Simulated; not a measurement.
Reaction: C2H6O (ethanol, SMILES CCO) → C2H5O (SMILES [CH2]CO, doublet) + H (doublet) (the C-H bond breaks)
Each species at its own B3LYP-D3(BJ)/def2-TZVP minimum, one conformer.

Property: bond dissociation energy (enthalpy at 298 K, B3LYP-D3(BJ) rigid-rotor harmonic-oscillator terms), in kcal/mol. Radicals and triplets start from unrestricted determinants; spin-orbit coupling is neglected. CBS(X,Y): correlation extrapolated as X^-3, Hartree-Fock from the larger set. A bracket is a step between two methods taken in the basis named. The functionals are non-relativistic, so their misses hold any scalar relativity. Double hybrids freeze cores in their MP2 part. 'core' is core correlation in cc-pwCVTZ, 'X2C' scalar relativity in cc-pVTZ-DK, both at CCSD(T). For partners of very few electrons the exact lower level stands in for a higher one.

CCSD(T)/CBS(cc-pVTZ,cc-pVQZ) + [CCSDT(Q) - CCSD(T)]/cc-pVDZ + core + X2C gives 102.8 kcal/mol.

### Question
What does PBE/def2-TZVPD give here, and how do the other levels compare?

### Answer
PBE gives 98.1 kcal/mol, 4.7 kcal/mol below it. Differences of the others: r2SCAN/def2-TZVPD -6.2; PBE0/def2-TZVPD -4.7; wB97M-V/def2-TZVPD -0.9; B2PLYP/def2-TZVPD -3.0; CCSD(T)/CBS(cc-pVTZ,cc-pVQZ) + core + X2C 0.0 kcal/mol. Nearer than PBE: wB97M-V/def2-TZVPD, B2PLYP/def2-TZVPD, CCSD(T)/CBS(cc-pVTZ,cc-pVQZ) + core + X2C.
